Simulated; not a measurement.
# Molecular dynamics of CH$_{4}$AlF

input.yaml

```yaml
crystal:
  periodic: [false, false, false]
  atoms:
    - { symbol: Al, position_ang: [0.033769, 0.006116, 0.018988] }
    - { symbol: H, position_ang: [-0.097643, -0.017001, 1.58054] }
    - { symbol: C, position_ang: [1.68941, 0.014168, -0.985852] }
    - { symbol: H, position_ang: [2.02801, -1.014762, -1.160443] }
    - { symbol: H, position_ang: [1.574207, 0.483888, -1.967334] }
    - { symbol: H, position_ang: [2.494729, 0.526253, -0.449508] }
    - { symbol: F, position_ang: [-1.399281, 0.001238, -0.817191] }
basis:
  gaussian: { orbitals: def2-SVP }
hamiltonian:
  xc: { name: BHLYP }
  dispersion: d4
md:
  timestep: 1.0
  n_steps: 150
  ensemble: nve
  temperature: 700.0
  initial_velocities: maxwell_boltzmann
  seed: 647845
```

Run as:

```bash
$ dft run input.yaml --threads 1 --pin off --max-ram 2048MiB --backend cpu --events-out ev --progress --plain --runs-dir out
```

It starts from a relaxed structure.

Output, in part (step lines, the closing report, with atoms numbered from 0):

```
md step     0: t =     0.00 fs  T =   700.0 K  F+E_penalty+E_count = -10411.43402704 eV  E_kin = 0.452410 eV  conserved = -10410.98161705 eV  (21 SCF iters)
[... lines left out ...]
Total energy: -10411.28164539 eV, -382.6075434480 hartree
Atom 0 at     0.038357    -0.005534     0.020833 Å, force    -0.304990    -0.096302     0.555837 eV/Å
Atom 1 at    -0.147904     0.073813     1.602406 Å, force     0.088118    -0.035579    -0.354783 eV/Å
Atom 2 at     1.685408     0.008303    -0.977220 Å, force     0.096365     1.261469     0.606125 eV/Å
Atom 3 at     2.168005    -0.891172    -1.232325 Å, force     0.408188    -1.816084    -0.097146 eV/Å
Atom 4 at     1.396991     0.401442    -1.950706 Å, force     0.271707     0.654692    -0.173521 eV/Å
Atom 5 at     2.503846     0.582965    -0.472451 Å, force    -0.808686     0.057712    -0.565795 eV/Å
Atom 6 at    -1.399109     0.011481    -0.822281 Å, force     0.249299    -0.025908     0.029283 eV/Å
Dipole moment:     0.409075    -0.029092     0.022403 e Å
```

The steps, from the saved trajectory:

```csv
time (fs),T (K),potential energy less start (eV),conserved less start (meV/atom)
0,700,0.000,0.00
5,243,0.302,0.90
10,540,0.104,0.13
15,245,0.300,0.78
20,363,0.222,0.61
25,410,0.192,0.70
30,230,0.311,1.13
35,465,0.157,0.71
40,192,0.338,1.42
45,491,0.140,0.79
50,189,0.340,1.38
55,379,0.214,0.97
60,216,0.321,1.23
65,252,0.299,1.33
70,412,0.194,1.07
75,202,0.333,1.64
80,502,0.135,0.98
85,164,0.357,1.45
90,458,0.163,0.84
95,270,0.284,0.82
100,385,0.207,0.58
105,392,0.201,0.32
110,270,0.282,0.67
115,552,0.098,0.34
120,255,0.294,0.87
125,537,0.109,0.50
130,189,0.336,0.86
135,379,0.212,0.72
140,317,0.253,0.77
145,356,0.228,0.78
150,472,0.153,0.73
```

All steps were run. The conserved energy stayed within 1.9 meV per atom of its start (net change 0.73 meV per atom), so the integration is sound. Over the second half the temperature averaged 0.50 of the 700 K drawn at the start: a run that starts near a minimum puts about half its kinetic energy into the potential. A run of 0.15 ps of so small a system gives no equilibrium averages.

The same pairs are bonded in the first frame and the last. Pairs count as bonded within 1.25 times the sum of covalent radii (0.12 Å more for H–H).

Last frame:

```xyz
7
Properties=species:S:1:pos:R:3
Al 0.038 -0.005 0.021
H -0.148 0.074 1.602
C 1.685 0.008 -0.977
H 2.168 -0.891 -1.232
H 1.397 0.401 -1.951
H 2.504 0.583 -0.472
F -1.399 0.011 -0.822
```

Time of the run: 2.1 min on 1 thread of Intel(R) Xeon(R) 6975P-C (Granite Rapids), with other jobs on the host, peak memory 0.13 GiB.
